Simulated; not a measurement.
hcp Ru was calculated with PBE (plane waves, PAW).

Settings: plane-wave cutoff 500 eV, 20×20×1 k mesh (along the axes of the cell as run), Fermi–Dirac smearing 0.1 eV, scalar-relativistic PAW data made under PBE.

Question: Give the computed surface energy of the (10-11) face and work function of the (10-11) face.

Answer: 
- surface energy of the (10-11) face: 2.93 J/m²
- work function of the (10-11) face: 4.92 eV

The slab of 12 atoms is relaxed and unreconstructed.

Computed values are for the static lattice.

It cost roughly 70 core-minutes of CPU time.

The program is an electronic-structure code.
